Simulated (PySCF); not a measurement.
Does the answer move with the share of exact exchange?

Compound: C₃H₈S.
Atom-mapped SMILES: `[CH3:1][CH:2]([CH3:3])[SH:4]` (hydrogens: H5, H6, H7 on C1; H8 on C2; H9, H10, H11 on C3; H12 on S4)

Torsions of this conformer, `[CH3:1][CH:2]([CH3:3])[SH:4]`: H–S4–C2–C1 -64°.

PySCF, pcSseg-2 basis, density fitting, gas phase, PBE0-D3(BJ)/def2-SVP geometry. One functional is left out:

```
functional  exact exchange (%)  HOMO energy (eV)  LUMO energy (eV)  dipole moment (D)
     B97-D                   0             -5.51             -0.50              1.691
      BLYP                   0             -5.39             -0.56              1.645
      BP86                   0             -5.64             -0.62              1.701
       LDA                   0             -5.65             -0.80              1.733
      OPBE                   0             -5.52             -0.42              1.725
       PBE                   0             -5.54             -0.62              1.687
     B97-2                  21             -6.52              0.24              1.728
      PBE0                  25             -6.77              0.23              1.735
  mPW1PW91                  25             -6.79              0.24              1.730
```

Predict the row of B3LYP (20 % exact exchange) by straight lines through the other rows, and check it.

```json
{"property": "HOMO energy (eV)", "line": "-6.52", "computed": "-6.54", "computed − line": "-0.02", "B97-2 (21 %), for comparison": "-6.52"}
{"property": "LUMO energy (eV)", "line": "0.10", "computed": "-0.05", "computed − line": "-0.15", "B97-2 (21 %), for comparison": "0.24"}
{"property": "dipole moment (D)", "line": "1.726", "computed": "1.688", "computed − line": "-0.038", "B97-2 (21 %), for comparison": "1.728"}
```

Which of these properties follows the share of exact exchange most closely, and which least?

Most closely the HOMO energy, least the dipole moment; the correlations over the tabulated rows are HOMO energy -0.991, LUMO energy 0.966, dipole moment 0.565. The HOMO energy moves by -0.488 eV for every 10 %. Functionals with the same share still differ in their other parts: at 0 % BLYP and LDA differ by 0.26 eV in it.

Run times: 10 timed runs behind this (inputs of 12 atoms) needed 20 to 30 s of wall time each (median 26 s), on one thread of Arm Neoverse V1 or Arm Neoverse V2. Of these: B3LYP/pcSseg-2 NMR shielding, 20 s; mPW1PW91/pcSseg-2 NMR shielding, 21 s; B97-2/pcSseg-2 NMR shielding, 23 s; OPBE/pcSseg-2 NMR shielding, 29 s; PBE/pcSseg-2 NMR shielding, 29 s; BLYP/pcSseg-2 NMR shielding, 30 s. Each time covers all that its run computed. The hosts were shared with other jobs, which can slow a run.
